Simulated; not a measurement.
# Energy of zinc-blende MgS (metastable phase) less that of rock-salt MgS, by level of theory

No measured value is used here.

```tsv
level (code)	value (meV/atom)
LDA	?
PBE	14
PBEsol	78
r²SCAN	31
HSE06	23
PBE0	?
```

Problem. What belongs in the gaps?

Solution. 
- LDA, value (meV/atom): 87
- PBE0, value (meV/atom): 25

Values are at the level's own relaxed cell; PBE0 at the r²SCAN cell. The program's density-functional and Hartree–Fock values are scalar-relativistic unless marked +SOC, with PAW data made under PBE.
